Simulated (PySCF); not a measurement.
**Substituent chemical shifts**

Parent skeleton `[cH:1]1[cH:2][cH:3][o:4][cH:5]1`; one hydrogen on atom 1 is replaced by X. Hydrogens on one atom are averaged.

[PySCF 2.14.0 with density-fitted response routines: GFN2-xTB structure; GIAO PBE0/pcSseg-1 shieldings; non-relativistic; isolated molecule; fast rotation and ring inversion assumed for equivalent nuclei; one computed conformer]

Chemical shifts δ = σref − σ; ¹³C, ¹H against TMS; H2O for ¹⁷O, all at this level.

Parent (X = H): C1 116.7, C2 116.7, C3 147.1, O4 303.6, C5 147.1, H(C2) 6.70, H(C3) 7.57, H(C5) 7.57 ppm. Effects are Δδ = δ(X) − δ(H), positive for deshielding.

(1) Give Δδ (ppm) for X = allyl, Ph, nPr, OCH3, CH2OCH3, CH3, OSiMe3, N=CH2, SO3-.

(2) Which position responds most, and to which substituents?

Answers

(1) 
```tsv
X	SMILES	C1	C2	C3	O4	C5	H(C2)	H(C3)	H(C5)
allyl	C=CCc1ccoc1	+15.0	+2.3	+1.1	-5.5	-3.6	-0.11	-0.09	-0.19
Ph	c1ccc(-c2ccoc2)cc1	+18.2	-0.7	+1.6	-3.1	-3.4	+0.31	+0.01	+0.34
nPr	CCCc1ccoc1	+15.0	+1.1	+1.0	-4.5	-1.5	-0.17	-0.06	-0.20
OCH3	COc1ccoc1	+42.9	-5.9	-0.5	-33.4	-21.9	-0.25	-0.24	-0.57
CH2OCH3	COCc1ccoc1	+14.1	+1.5	+1.6	-4.9	-0.7	+0.15	+0.00	-0.13
CH3	Cc1ccoc1	+11.0	+2.0	+1.0	-6.2	-3.1	-0.14	-0.11	-0.24
OSiMe3	C[Si](C)(C)Oc1ccoc1	+35.0	-6.9	-1.9	-27.4	-13.4	-0.46	-0.30	-0.18
N=CH2	C=Nc1ccoc1	+31.6	+2.1	+1.1	-17.1	-16.8	+0.17	-0.09	-0.19
SO3-	O=S(=O)([O-])c1ccoc1	+34.4	+2.0	-6.4	-20.1	-1.6	+0.01	-0.65	-0.15
```

(2) C1: from +11.0 ppm with CH3 to +42.9 ppm with OCH3.

Unscaled 17O shifts of doubly bonded oxygen tend to come out too high, by tens of ppm or more. Experimental scales use liquid or dissolved standards, which lie at an offset from isolated H2O (liquid H2O: subtract about 36 ppm).

Time and hardware: 10 timed runs behind this (PBE0/pcSseg-1 NMR shielding; inputs of 9 to 22 atoms) took 7.3 to 55 s of wall time each (median 23 s), on one thread (processor not recorded).
